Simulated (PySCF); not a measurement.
# BH3 (borane): levels of theory compared

We compute a comparison of 6 runs (HF/STO-3G, BLYP/def2-TZVPPD, CAM-B3LYP/def2-TZVPPD, PBE0/def2-TZVPPD, wB97M-V/def2-TZVPPD, SCS-MP2/def2-TZVPPD) of BH3 (borane). The job is set up through a Python script.

Program for the calculation: PySCF 2.14.0.

4 further runs of the same task are left out: 4 set aside as unsound or not needed.

### 1 Starting point

BH3 has 4 atoms, charge 0, and is taken as a singlet. SMILES: `B`. The B1–H3 distance was set to 1.790 Å, away from the relaxed value. At this shape a bond of the SMILES string is far longer than usual.

Bond lengths: B1–H2 1.193 Å, B1–H4 1.193 Å. Angles: H2–B1–H4 120.0°. A long bond or contact: B1–H3 1.790 Å.

### 2 The energy at HF/STO-3G (run 1)

Contents of mol.xyz:

```xyz
4
BH3
B      0.158940     0.563211    -0.029148
H      1.127240     0.960011     0.544752
H     -0.276200    -1.171800     0.043000
H     -0.519360     1.323211    -0.650948
```

Contents of job.py:

```python
from pyscf import gto

system = gto.M(
    atom='mol.xyz',
    charge=0,
    verbose=3,
    max_memory=1860,
    spin=0,
    basis='sto-3g',
)

mf = system.RHF()
mf.conv_tol = 1e-10
mf.kernel()
if not mf.converged:
    mf = mf.newton().run(mf.mo_coeff, mf.mo_occ)

etot = mf.e_tot
print('E(%s) = %.9f' % ('HF', etot))
```

Launch:

```console
$ OMP_NUM_THREADS=1 python job.py
```

The log of the run:

```text
converged SCF energy = -25.9421986906847
E(HF) = -25.942198691
```

Run time: 0.76 s. Hardware: 1 thread of Arm Neoverse V1, shared host; peak memory 0.12 GiB.

### 3 The energy at BLYP/def2-TZVPPD (run 2)

Contents of calc.py:

```python
from pyscf import gto, dft

mol = gto.M(
    atom='''
B      0.300353     1.064315    -0.055082
H      2.130175     1.814158     1.029432
H     -0.521942    -2.214381     0.081258
H     -0.981448     2.500506    -1.230113
''',
    verbose=3,
    spin=0,
    unit='bohr',
    max_memory=1860,
    basis='def2-tzvppd',
)

calc0 = dft.RKS(mol, xc='blyp')
calc0.conv_tol = 1e-10
calc0.grids.level = 5
calc0.kernel()
if not calc0.converged:
    calc0 = calc0.newton().run(calc0.mo_coeff, calc0.mo_occ)

etot = calc0.e_tot
print('E(%s) = %.9f' % ('BLYP', etot))
```

Launch:

```console
$ OMP_NUM_THREADS=1 python calc.py
```

The log of the run:

```text
converged SCF energy = -26.5275803668132
E(BLYP) = -26.527580367
```

It took 5.1 s on 1 thread of Arm Neoverse V1, shared host; peak memory 0.4 GiB.

Runs 3 to 5 aren't shown in full; the table further down has their settings and results.

### 4 The energy at SCS-MP2/def2-TZVPPD (run 6)

Contents of job.py:

```python
from pyscf import gto, mp

system = gto.M(
    atom='''
B      0.300353     1.064315    -0.055082
H      2.130175     1.814158     1.029432
H     -0.521942    -2.214381     0.081258
H     -0.981448     2.500506    -1.230113
''',
    verbose=4,
    unit='bohr',
    max_memory=1860,
    basis='def2-tzvppd',
)

mf = system.RHF()
mf.conv_tol = 1e-10
mf.kernel()
if not mf.converged:
    mf = mf.newton().run(mf.mo_coeff, mf.mo_occ)

pt = mp.MP2(mf, frozen=1).run()
energy = mf.e_tot + 1.2 * pt.e_corr_os + pt.e_corr_ss / 3
print(f'total energy: {energy:.8f} hartree')
```

Launch:

```console
$ OMP_NUM_THREADS=1 python job.py
```

The log of the run:

```text
PySCF version 2.14.0

[INPUT] num. atoms = 4
[INPUT] num. electrons = 8
[INPUT] charge = 0
[INPUT] spin (= nelec alpha-beta = 2S) = 0
[INPUT] symmetry False subgroup None
[INPUT] Mole.unit = bohr
[INPUT] Symbol           X                Y                Z      unit          X                Y                Z       unit  Magmom
[INPUT]  1 B      0.158939962831   0.563211243240  -0.029148139132 AA    0.300353000000   1.064315000000  -0.055082000000 Bohr   0.0
[INPUT]  2 H      1.127240065272   0.960011070608   0.544751954592 AA    2.130175000000   1.814158000000   1.029432000000 Bohr   0.0
[INPUT]  3 H     -0.276199811822  -1.171799961494   0.042999881805 AA   -0.521942000000  -2.214381000000   0.081258000000 Bohr   0.0
[INPUT]  4 H     -0.519359915303   1.323210790969  -0.650947766456 AA   -0.981448000000   2.500506000000  -1.230113000000 Bohr   0.0

nuclear repulsion = 6.57480348625529
number of shells = 34
number of NR pGTOs = 109
number of NR cGTOs = 88
basis = def2-tzvppd
ecp = {}

******** <class 'pyscf.scf.hf.RHF'> ********
method = RHF
initial guess = minao
damping factor = 0
level_shift factor = 0
DIIS = <class 'pyscf.scf.diis.CDIIS'>
diis_start_cycle = 1
diis_space = 8
diis_damp = 0
SCF conv_tol = 1e-10
SCF conv_tol_grad = None
SCF max_cycles = 50
direct_scf = True
direct_scf_tol = 1e-13
Set gradient conv threshold to 1e-05
Initial guess from minao.
init E= -25.9160885847785
  HOMO = -0.28222699716679  LUMO = -0.0134669705055046  gap/eV = 7.31333
cycle= 1 E= -26.2991143571467  delta_E= -0.383  |g|= 0.223  |ddm|= 1.03
  HOMO = -0.415050642057292  LUMO = 0.0104943174425234  gap/eV = 11.57967
cycle= 2 E= -26.3246666291683  delta_E= -0.0256  |g|= 0.0615  |ddm|= 0.205
  HOMO = -0.404941903396816  LUMO = 0.0447205947734177  gap/eV = 12.23594
cycle= 3 E= -26.3265172394685  delta_E= -0.00185  |g|= 0.0173  |ddm|= 0.0736
  HOMO = -0.407420883759473  LUMO = 0.0424396112204666  gap/eV = 12.24133
cycle= 4 E= -26.3267241297995  delta_E= -0.000207  |g|= 0.00151  |ddm|= 0.0277
  HOMO = -0.407110205918615  LUMO = 0.0421814211379546  gap/eV = 12.22585
cycle= 5 E= -26.3267258383748  delta_E= -1.71e-06  |g|= 0.000288  |ddm|= 0.0024
  HOMO = -0.407203732439211  LUMO = 0.0421969683615061  gap/eV = 12.22882
cycle= 6 E= -26.3267258997301  delta_E= -6.14e-08  |g|= 4.05e-05  |ddm|= 0.000531
  HOMO = -0.407198072654824  LUMO = 0.0422014296601076  gap/eV = 12.22878
cycle= 7 E= -26.3267259011205  delta_E= -1.39e-09  |g|= 5.73e-06  |ddm|= 0.000111
  HOMO = -0.407198109058452  LUMO = 0.0422016042575166  gap/eV = 12.22879
cycle= 8 E= -26.3267259011532  delta_E= -3.27e-11  |g|= 5.47e-07  |ddm|= 1.83e-05
  HOMO = -0.407198111543133  LUMO = 0.0422015879455966  gap/eV = 12.22879
Extra cycle  E= -26.3267259011533  delta_E= -1.21e-13  |g|= 1.71e-07  |ddm|= 1.64e-06
converged SCF energy = -26.3267259011533

******** <class 'pyscf.mp.mp2.RMP2'> ********
nocc = 3, nmo = 87
frozen orbitals 1
E(RMP2) = -26.4420680004995  E_corr = -0.115342099346155
E(SCS-RMP2) = -26.4558756157677  E_corr = -0.129149714614377
E_corr(same-spin) = -0.010685543770395
E_corr(oppo-spin) = -0.10465655557576
total energy: -26.45587562 hartree
```

Run time: 1.5 s. Hardware: 1 thread of Arm Neoverse V1, shared host; peak memory 0.18 GiB.

### 5 Overview of the runs

```tsv
run	level	integration grid	nlc grid	energy (Eh)	dipole moment (D) of the reference	HOMO energy (eV)	LUMO energy (eV)	wall time
1	HF/STO-3G	–	–	-25.942199	0.49	-9.16	6.41	0.76 s
2	BLYP/def2-TZVPPD	5	–	-26.527580	0.95	-7.10	-3.26	5.1 s
3	CAM-B3LYP/def2-TZVPPD	5	–	-26.522185	0.97	-9.75	-1.19	7.8 s
4	PBE0/def2-TZVPPD	5	–	-26.498182	0.95	-8.34	-2.29	5.1 s
5	wB97M-V/def2-TZVPPD	5	1	-26.513830	1.01	-10.51	-0.36	20 s
6	SCS-MP2/def2-TZVPPD	–	–	-26.455876	1.19	-11.08	1.15	1.5 s
```

### 6 Outcome

```
                                         quantity         value
                              run 6: total energy  -26.45588 Eh
      run 6: dipole moment (Hartree–Fock density)        1.19 D
       run 6: HOMO energy (Hartree–Fock orbitals)     -11.08 eV
       run 6: LUMO energy (Hartree–Fock orbitals)       1.15 eV
     run 6: HOMO–LUMO gap (Hartree–Fock orbitals)      12.23 eV
run 6: correlation energy (1 core orbital frozen)    -129.1 mEh
```

**Reading.** Over runs 1, 2, 3, 4, 5 the dipole moment (its size) runs from 0.49 D (HF/STO-3G) to 1.01 D (wB97M-V/def2-TZVPPD). The two ends differ in method and basis. Over runs 1, 2, 3, 4, 5 the HOMO–LUMO gap runs from 3.84 eV (BLYP/def2-TZVPPD) to 15.57 eV (HF/STO-3G). Totals of different functionals can't be ranked against each other. In run 1 the basis is minimal, so the values are rough. All runs together took 40 s, the longest 20 s.
